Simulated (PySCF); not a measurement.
Identify the unknown among the candidates.

All candidates are C5H7Cl.

| technique | computed result |
| --- | --- |
| Polarisability | 81.2 au [B3LYP/def2-SVPD] |
| UV, first state | lowest singlet excitation: 5.21 eV (238 nm, f = 0.489) [TDDFT B3LYP/def2-SVPD] |
| Dipole | 1.27 D [B3LYP/def2-SVPD] |
| Rotational structure | rotational constants A, B, C: 4.228, 2.312, 1.509 GHz [PBE0-D3(BJ)/def2-SVP] |

The electronic properties come from PySCF, for the isolated species, density fitting. Levels stand in brackets. Isolated species at its PBE0-D3(BJ)/def2-SVP geometry (one conformer only).

Problem. Which candidate is it?
A. `C=C(Cl)/C=C\C`
B. `ClC1=CCCC1`
C. `C[C@]1(Cl)C=CC1`

Solution. A. It is `C=C(Cl)/C=C\C`. Numbering: `[CH2:1]=[C:2]([Cl:3])/[CH:4]=[CH:5]\[CH3:6]`. Its formula, C5H7Cl, gives 2 degrees of unsaturation: 0 rings and 2 π bonds in the structure found. S1 is mainly HOMO→LUMO (weight 0.96); the largest Löwdin shares of the orbital it empties are 0.26 on the terminal =CH2 carbon, 0.20 on an alkene CH carbon, 0.16 on an alkene CH carbon and 0.16 on the vinylic C–Cl carbon, of the orbital it fills 0.25 on the terminal =CH2 carbon, 0.22 on an alkene CH carbon, 0.18 on the vinylic C–Cl carbon and 0.12 on an alkene CH carbon. The optimised geometry has point group Cs and is an asymmetric top.

The others, at the same levels:
- `ClC1=CCCC1` fails: its computed lowest singlet excitation is 6.05 eV (205 nm, f = 0.004) (against 5.21 eV), static isotropic polarisability is 72.5 au (against 81.2 au) and rotational constant A is 7.214 GHz (against 4.228 GHz).
- `C[C@]1(Cl)C=CC1` fails: its computed lowest singlet excitation is 6.17 eV (201 nm, f = 0.043) (against 5.21 eV), static isotropic polarisability is 72.5 au (against 81.2 au) and rotational constant A is 4.485 GHz (against 4.228 GHz).

Each candidate is one conformer, not necessarily the lowest. The conformers computed, where there is a choice (atom-mapped SMILES and torsion angles):
- `[CH2:1]=[C:2]([Cl:3])/[CH:4]=[CH:5]\[CH3:6]`: C1–C2–C4–C5 -179°

The conformers of `ClC1=CCCC1` aren't listed.

Wall time of the runs with 13 atoms in the input: TDDFT B3LYP/def2-SVPD (3 runs), 36 s to 2.4 min each; PBE0-D3(BJ)/def2-SVP geometry optimisation (3 runs), 22 to 48 s each. They ran on one thread (processor not recorded). Each time covers all that its run computed.
